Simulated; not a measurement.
# Nudged elastic band run: C$_{2}$H$_{3}$NO$_{2}$

The input (input.yaml):

```yaml
crystal:
  periodic: [false, false, false]
  atoms:
    - { symbol: "N", position_ang: [-1.039901, 0.044353, 1.791687] }
    - { symbol: C, position_ang: [-0.476951, 0.12078, 0.695425] }
    - { symbol: C, position_ang: [0.262954, 0.078328, -0.39897] }
    - { symbol: O, position_ang: [0.989693, 1.143616, -0.804725] }
    - { symbol: O, position_ang: [0.253065, -0.959762, -1.28907] }
    - { symbol: H, position_ang: [-1.974426, 0.467272, 1.81654] }
    - { symbol: H, position_ang: [1.875341, 0.846459, -1.046516] }
    - { symbol: H, position_ang: [0.202324, -1.798246, -0.82017] }
basis:
  gaussian: { orbitals: def2-SVPD }
hamiltonian:
  xc: pbe0
neb:
  order_check: false
  images: 7
  f_tol: 0.05
  max_iterations: 60
  final_atoms:
    - { symbol: "N", position_ang: [-1.2063332, 0.85988741, 1.92874491] }
    - { symbol: C, position_ang: [-1.59865954, 1.50335945, 2.82380034] }
    - { symbol: C, position_ang: [0.73880133, -0.22705889, -0.92568043] }
    - { symbol: O, position_ang: [-0.18507806, -0.58424205, -0.23790902] }
    - { symbol: O, position_ang: [1.20722669, -0.90572557, -1.95586652] }
    - { symbol: H, position_ang: [-0.85592761, 0.30547216, 1.14462029] }
    - { symbol: H, position_ang: [1.30274944, 0.71116522, -0.7764855] }
    - { symbol: H, position_ang: [0.68931995, -1.72005773, -2.05702308] }
  initial_path:
    images:
      - { positions_ang: [[-1.039901, 0.044353, 1.791687], [-0.476951, 0.12078, 0.695425], [0.262954, 0.078328, -0.39897], [0.989693, 1.143616, -0.804725], [0.253065, -0.959762, -1.28907], [-1.974426, 0.467272, 1.81654], [1.875341, 0.846459, -1.046516], [0.202324, -1.798246, -0.82017]] }
      - { positions_ang: [[-1.12664061, 0.00263174, 1.67591772], [-0.48607042, 0.09151359, 0.66914947], [0.31402216, 0.07290683, -0.36029791], [1.08517314, 1.14608147, -0.66421342], [0.38111274, -0.97064537, -1.23750482], [-1.85853328, 0.54924006, 1.83453662], [1.60077487, 0.81587292, -1.13485259], [0.18226041, -1.76480124, -0.83853407]] }
      - { positions_ang: [[-1.21338022, -0.03908952, 1.56014843], [-0.49518984, 0.06224719, 0.64287393], [0.36509031, 0.06748567, -0.32162581], [1.18065328, 1.14854694, -0.52370185], [0.50916048, -0.98152874, -1.18593963], [-1.74264056, 0.63120811, 1.85253325], [1.32620873, 0.78528684, -1.22318919], [0.16219681, -1.73135649, -0.85689813]] }
      - { positions_ang: [[-1.30011983, -0.08081078, 1.44437915], [-0.50430926, 0.03298078, 0.6165984], [0.41615847, 0.0620645, -0.28295372], [1.27613342, 1.15101241, -0.38319027], [0.63720822, -0.99241211, -1.13437445], [-1.62674784, 0.71317617, 1.87052987], [1.0516426, 0.75470076, -1.31152578], [0.14213322, -1.69791173, -0.8752622]] }
      - { positions_ang: [[-1.38685944, -0.12253204, 1.32860986], [-0.51342867, 0.00371438, 0.59032286], [0.46722662, 0.05664333, -0.24428162], [1.37161357, 1.15347788, -0.24267869], [0.76525596, -1.00329548, -1.08280927], [-1.51085512, 0.79514422, 1.8885265], [0.77707646, 0.72411468, -1.39986238], [0.12206962, -1.66446697, -0.89362626]] }
      - { positions_ang: [[-1.34172788, 0.12307282, 1.47864363], [-0.78473639, 0.37862564, 1.14869223], [0.5351203, -0.01428222, -0.41463132], [0.98244066, 0.7190479, -0.24148628], [0.87574864, -0.978903, -1.30107358], [-1.34712324, 0.67272621, 1.70254995], [0.9084947, 0.72087731, -1.24401816], [0.2638822, -1.67836466, -1.18447547]] }
      - { positions_ang: [[-1.29659632, 0.36867769, 1.62867739], [-1.05604411, 0.75353691, 1.7070616], [0.60301397, -0.08520778, -0.58498102], [0.59326775, 0.28461792, -0.24029386], [0.98624133, -0.95451052, -1.51933789], [-1.18339136, 0.55030819, 1.51657339], [1.03991295, 0.71763995, -1.08817394], [0.40569478, -1.69226235, -1.47532467]] }
      - { positions_ang: [[-1.25146476, 0.61428255, 1.77871115], [-1.32735182, 1.12844818, 2.26543097], [0.67090765, -0.15613333, -0.75533073], [0.20409485, -0.14981207, -0.23910144], [1.09673401, -0.93011805, -1.73760221], [-1.01965948, 0.42789017, 1.33059684], [1.17133119, 0.71440259, -0.93232972], [0.54750737, -1.70616004, -1.76617388]] }
      - { positions_ang: [[-1.2063332, 0.85988741, 1.92874491], [-1.59865954, 1.50335945, 2.82380034], [0.73880133, -0.22705889, -0.92568043], [-0.18507806, -0.58424205, -0.23790902], [1.20722669, -0.90572557, -1.95586652], [-0.85592761, 0.30547216, 1.14462029], [1.30274944, 0.71116522, -0.7764855], [0.68931995, -1.72005773, -2.05702308]] }
```

Run as:

```bash
$ dft run input.yaml --threads 2 --pin off --max-ram 3072MiB --backend cpu --events-out ev --progress --plain --runs-dir out
```

Output, in part (warnings, iteration lines):

```
NEB end point (image 0): max|allowed force component| = 1.838e-2 eV/Å (the criterion of neb.relax_end_points is 1.000e-2)
NEB end point (image 8): max|allowed force component| = 1.600e-2 eV/Å (the criterion of neb.relax_end_points is 1.000e-2)
NEB iter   1: max|band force component| = 1.853e3 eV/Å  barrier→ = 581.2022 eV  barrier← = 581.9717 eV  Δτ_max = 0.1968 Å  (321 SCF iters)
NEB iter   2: max|band force component| = 6.166e2 eV/Å  barrier→ = 202.9334 eV  barrier← = 203.7030 eV  Δτ_max = 0.2000 Å  (321 SCF iters)
NEB iter   3: max|band force component| = 3.966e2 eV/Å  barrier→ = 143.4456 eV  barrier← = 144.2151 eV  Δτ_max = 0.2000 Å  (300 SCF iters)
NEB iter   4: max|band force component| = 3.120e2 eV/Å  barrier→ = 111.5579 eV  barrier← = 112.3275 eV  Δτ_max = 0.1963 Å  (299 SCF iters)
NEB iter   5: max|band force component| = 1.645e2 eV/Å  barrier→ = 62.0552 eV  barrier← = 62.8247 eV  Δτ_max = 0.1946 Å  (302 SCF iters)
NEB iter   6: max|band force component| = 1.101e2 eV/Å  barrier→ = 54.4637 eV  barrier← = 55.2332 eV  Δτ_max = 0.1894 Å  (280 SCF iters)
NEB iter   7: max|band force component| = 8.361e1 eV/Å  barrier→ = 36.3162 eV  barrier← = 37.0857 eV  Δτ_max = 0.2000 Å  (274 SCF iters)
NEB iter   8: max|band force component| = 6.243e1 eV/Å  barrier→ = 26.5764 eV  barrier← = 27.3459 eV  Δτ_max = 0.1889 Å  (264 SCF iters)
NEB iter   9: max|band force component| = 4.147e1 eV/Å  barrier→ = 20.7519 eV  barrier← = 21.5214 eV  Δτ_max = 0.1984 Å  (281 SCF iters)
NEB iter  10: max|band force component| = 2.987e1 eV/Å  barrier→ = 12.3007 eV  barrier← = 13.0702 eV  Δτ_max = 0.1920 Å  (282 SCF iters)
NEB iter  11: max|band force component| = 1.303e1 eV/Å  barrier→ = 8.5786 eV  barrier← = 9.3481 eV  Δτ_max = 0.1965 Å  (280 SCF iters)
NEB iter  12: max|band force component| = 8.460e0 eV/Å  barrier→ = 5.8275 eV  barrier← = 6.5971 eV  Δτ_max = 0.2000 Å  (259 SCF iters)
NEB iter  13: max|band force component| = 7.549e0 eV/Å  barrier→ = 5.1786 eV  barrier← = 5.9481 eV  Δτ_max = 0.2000 Å  (257 SCF iters)
NEB iter  14: max|band force component| = 8.163e0 eV/Å  barrier→ = 4.7628 eV  barrier← = 5.5323 eV  Δτ_max = 0.1023 Å  (270 SCF iters)
NEB iter  15: max|band force component| = 6.859e0 eV/Å  barrier→ = 3.9559 eV  barrier← = 4.7254 eV  Δτ_max = 0.0507 Å  (275 SCF iters)
NEB iter  16: max|band force component| = 5.895e0 eV/Å  barrier→ = 3.4940 eV  barrier← = 4.2635 eV  Δτ_max = 0.1018 Å  (230 SCF iters)
NEB iter  17: max|band force component| = 2.188e0 eV/Å  barrier→ = 2.9367 eV  barrier← = 3.7063 eV  Δτ_max = 0.2000 Å  (259 SCF iters)
NEB iter  18: max|band force component| = 3.384e0 eV/Å  barrier→ = 2.8955 eV  barrier← = 3.6650 eV  Δτ_max = 0.1000 Å  (267 SCF iters)
NEB iter  19: max|band force component| = 4.025e0 eV/Å  barrier→ = 2.8835 eV  barrier← = 3.6531 eV  Δτ_max = 0.0507 Å  (263 SCF iters)
NEB iter  20: max|band force component| = 3.474e0 eV/Å  barrier→ = 2.8556 eV  barrier← = 3.6251 eV  Δτ_max = 0.1007 Å  (228 SCF iters)
NEB iter  21: max|band force component| = 2.577e0 eV/Å  barrier→ = 2.8378 eV  barrier← = 3.6074 eV  Δτ_max = 0.1019 Å  (258 SCF iters)
NEB iter  22: max|band force component| = 3.814e0 eV/Å  barrier→ = 2.9707 eV  barrier← = 3.7403 eV  Δτ_max = 0.0510 Å  (264 SCF iters)
NEB iter  23: max|band force component| = 4.023e0 eV/Å  barrier→ = 2.9046 eV  barrier← = 3.6741 eV  Δτ_max = 0.0511 Å  (227 SCF iters)
NEB iter  24: max|band force component| = 2.580e0 eV/Å  barrier→ = 2.6251 eV  barrier← = 3.3946 eV  Δτ_max = 0.0511 Å  (228 SCF iters)
NEB iter  25: max|band force component| = 1.328e0 eV/Å  barrier→ = 2.4471 eV  barrier← = 3.2166 eV  Δτ_max = 0.1016 Å  (231 SCF iters)
NEB iter  26: max|band force component| = 1.463e0 eV/Å  barrier→ = 2.3256 eV  barrier← = 3.0951 eV  Δτ_max = 0.0506 Å  (265 SCF iters)
NEB iter  27: max|band force component| = 1.581e0 eV/Å  barrier→ = 2.2696 eV  barrier← = 3.0391 eV  Δτ_max = 0.0504 Å  (230 SCF iters)
NEB iter  28: max|band force component| = 1.609e0 eV/Å  barrier→ = 2.1969 eV  barrier← = 2.9664 eV  Δτ_max = 0.0499 Å  (225 SCF iters)
NEB iter  29: max|band force component| = 1.546e0 eV/Å  barrier→ = 2.1347 eV  barrier← = 2.9042 eV  Δτ_max = 0.1008 Å  (234 SCF iters)
NEB iter  30: max|band force component| = 1.406e0 eV/Å  barrier→ = 2.0193 eV  barrier← = 2.7889 eV  Δτ_max = 0.2000 Å  (251 SCF iters)
NEB iter  31: max|band force component| = 1.449e0 eV/Å  barrier→ = 2.1530 eV  barrier← = 2.9225 eV  Δτ_max = 0.2000 Å  (258 SCF iters)
NEB iter  32: max|band force component| = 1.967e0 eV/Å  barrier→ = 2.3210 eV  barrier← = 3.0905 eV  Δτ_max = 0.1000 Å  (259 SCF iters)
NEB iter  33: max|band force component| = 2.417e0 eV/Å  barrier→ = 2.2774 eV  barrier← = 3.0469 eV  Δτ_max = 0.0504 Å  (244 SCF iters)
NEB iter  34: max|band force component| = 1.584e0 eV/Å  barrier→ = 2.1966 eV  barrier← = 2.9661 eV  Δτ_max = 0.0502 Å  (226 SCF iters)
NEB iter  35: max|band force component| = 9.812e-1 eV/Å  barrier→ = 2.1654 eV  barrier← = 2.9350 eV  Δτ_max = 0.0503 Å  (224 SCF iters)
NEB iter  36: max|band force component| = 6.197e-1 eV/Å  barrier→ = 2.1193 eV  barrier← = 2.8888 eV  Δτ_max = 0.0500 Å  (223 SCF iters)
NEB iter  37: max|band force component| = 6.891e-1 eV/Å  barrier→ = 2.0782 eV  barrier← = 2.8477 eV  Δτ_max = 0.0503 Å  (223 SCF iters)
NEB iter  38: max|band force component| = 7.505e-1 eV/Å  barrier→ = 2.0321 eV  barrier← = 2.8017 eV  Δτ_max = 0.1007 Å  (222 SCF iters)
NEB iter  39: max|band force component| = 7.857e-1 eV/Å  barrier→ = 1.9348 eV  barrier← = 2.7043 eV  Δτ_max = 0.1013 Å  (241 SCF iters)
NEB iter  40: max|band force component| = 7.409e-1 eV/Å  barrier→ = 1.8432 eV  barrier← = 2.6127 eV  Δτ_max = 0.0503 Å  (241 SCF iters)
NEB iter  41: max|band force component| = 7.169e-1 eV/Å  barrier→ = 1.7906 eV  barrier← = 2.5602 eV  Δτ_max = 0.0502 Å  (222 SCF iters)
NEB iter  42: max|band force component| = 6.621e-1 eV/Å  barrier→ = 1.7368 eV  barrier← = 2.5064 eV  Δτ_max = 0.1005 Å  (224 SCF iters)
NEB iter  43: max|band force component| = 6.438e-1 eV/Å  barrier→ = 1.6681 eV  barrier← = 2.4376 eV  Δτ_max = 0.1013 Å  (230 SCF iters)
NEB iter  44: max|band force component| = 7.267e-1 eV/Å  barrier→ = 1.6285 eV  barrier← = 2.3981 eV  Δτ_max = 0.0502 Å  (235 SCF iters)
NEB iter  45: max|band force component| = 6.218e-1 eV/Å  barrier→ = 1.6113 eV  barrier← = 2.3808 eV  Δτ_max = 0.1010 Å  (224 SCF iters)
NEB iter  46: max|band force component| = 3.968e-1 eV/Å  barrier→ = 1.5830 eV  barrier← = 2.3525 eV  CI = image 1  Δτ_max = 0.2000 Å  (228 SCF iters)
NEB iter  47: max|band force component| = 1.628e0 eV/Å  barrier→ = 1.7034 eV  barrier← = 2.4730 eV  CI = image 1  Δτ_max = 0.1010 Å  (257 SCF iters)
NEB iter  48: max|band force component| = 5.843e-1 eV/Å  barrier→ = 1.6662 eV  barrier← = 2.4357 eV  CI = image 1  Δτ_max = 0.2000 Å  (234 SCF iters)
NEB iter  49: max|band force component| = 7.189e-1 eV/Å  barrier→ = 1.6513 eV  barrier← = 2.4208 eV  CI = image 1  Δτ_max = 0.1017 Å  (258 SCF iters)
NEB iter  50: max|band force component| = 8.310e-1 eV/Å  barrier→ = 1.6520 eV  barrier← = 2.4215 eV  CI = image 1  Δτ_max = 0.2000 Å  (242 SCF iters)
NEB iter  51: max|band force component| = 1.725e0 eV/Å  barrier→ = 1.7008 eV  barrier← = 2.4704 eV  CI = image 1  Δτ_max = 0.1018 Å  (254 SCF iters)
NEB iter  52: max|band force component| = 9.290e-1 eV/Å  barrier→ = 1.6960 eV  barrier← = 2.4655 eV  CI = image 1  Δτ_max = 0.2000 Å  (240 SCF iters)
NEB iter  53: max|band force component| = 1.062e0 eV/Å  barrier→ = 1.7085 eV  barrier← = 2.4781 eV  CI = image 1  Δτ_max = 0.1008 Å  (237 SCF iters)
NEB iter  54: max|band force component| = 1.099e0 eV/Å  barrier→ = 1.7456 eV  barrier← = 2.5151 eV  CI = image 1  Δτ_max = 0.1018 Å  (233 SCF iters)
NEB iter  55: max|band force component| = 1.848e0 eV/Å  barrier→ = 1.7696 eV  barrier← = 2.5391 eV  CI = image 1  Δτ_max = 0.0503 Å  (238 SCF iters)
NEB iter  56: max|band force component| = 1.260e0 eV/Å  barrier→ = 1.7852 eV  barrier← = 2.5547 eV  CI = image 1  Δτ_max = 0.1006 Å  (218 SCF iters)
NEB iter  57: max|band force component| = 1.244e0 eV/Å  barrier→ = 1.7952 eV  barrier← = 2.5647 eV  CI = image 1  Δτ_max = 0.1010 Å  (243 SCF iters)
NEB iter  58: max|band force component| = 1.199e0 eV/Å  barrier→ = 1.8000 eV  barrier← = 2.5695 eV  CI = image 1  Δτ_max = 0.1006 Å  (252 SCF iters)
NEB iter  59: max|band force component| = 1.245e0 eV/Å  barrier→ = 1.7882 eV  barrier← = 2.5577 eV  CI = image 1  Δτ_max = 0.1990 Å  (246 SCF iters)
NEB iter  60: max|band force component| = 2.362e0 eV/Å  barrier→ = 1.8020 eV  barrier← = 2.5715 eV  CI = image 1  Δτ_max = 0.1017 Å  (239 SCF iters)
Error: NEB band did not converge after 60 iterations: max|band force component| = 2.36e0 eV/Å (threshold 5.0e-2); raise `neb.max_iterations` in a new run, which can start from the last band evaluated (`neb.initial_path`, with `crystal.atoms` and `neb.final_atoms` set to its first and last images), …
```

It did not converge within its limit. The band didn't meet its force threshold, so its energies are provisional: the largest band force was still 2.36 eV/Å, and over the last iterations the top moved between 1.79 and 1.80 eV. Neighbouring images lie up to 2.6 Å apart, so the band is torn or far too coarse. The orbitals stay closed-shell, which can raise the energy where a bond breaks towards radicals; this wasn't checked here.

Final band (atoms are numbered from 1 in the order of the input):

```json
{"image": "0", "path coordinate (Å)": "0.00", "energy (eV)": "0.00", "C2–C3 (Å)": "1.32", "O4–H7 (Å)": "0.96", "C3–H7 (Å)": "1.90"}
{"image": "1", "path coordinate (Å)": "1.92", "energy (eV)": "1.80", "C2–C3 (Å)": "3.03", "O4–H7 (Å)": "0.98", "C3–H7 (Å)": "1.90"}
{"image": "2", "path coordinate (Å)": "4.24", "energy (eV)": "1.31", "C2–C3 (Å)": "4.01", "O4–H7 (Å)": "0.98", "C3–H7 (Å)": "1.90"}
{"image": "3", "path coordinate (Å)": "6.56", "energy (eV)": "1.10", "C2–C3 (Å)": "4.12", "O4–H7 (Å)": "0.98", "C3–H7 (Å)": "1.90"}
{"image": "4", "path coordinate (Å)": "8.88", "energy (eV)": "1.29", "C2–C3 (Å)": "5.15", "O4–H7 (Å)": "0.98", "C3–H7 (Å)": "1.92"}
{"image": "5", "path coordinate (Å)": "11.21", "energy (eV)": "1.48", "C2–C3 (Å)": "6.54", "O4–H7 (Å)": "0.98", "C3–H7 (Å)": "1.90"}
{"image": "6", "path coordinate (Å)": "13.54", "energy (eV)": "1.69", "C2–C3 (Å)": "7.21", "O4–H7 (Å)": "0.98", "C3–H7 (Å)": "1.86"}
{"image": "7", "path coordinate (Å)": "16.16", "energy (eV)": "-0.14", "C2–C3 (Å)": "6.24", "O4–H7 (Å)": "2.02", "C3–H7 (Å)": "1.10"}
{"image": "8", "path coordinate (Å)": "18.80", "energy (eV)": "-0.77", "C2–C3 (Å)": "4.75", "O4–H7 (Å)": "2.04", "C3–H7 (Å)": "1.10"}
```

Run time: 16 min on 2 threads of Arm Neoverse V1, on a shared host, peak memory 0.38 GiB.
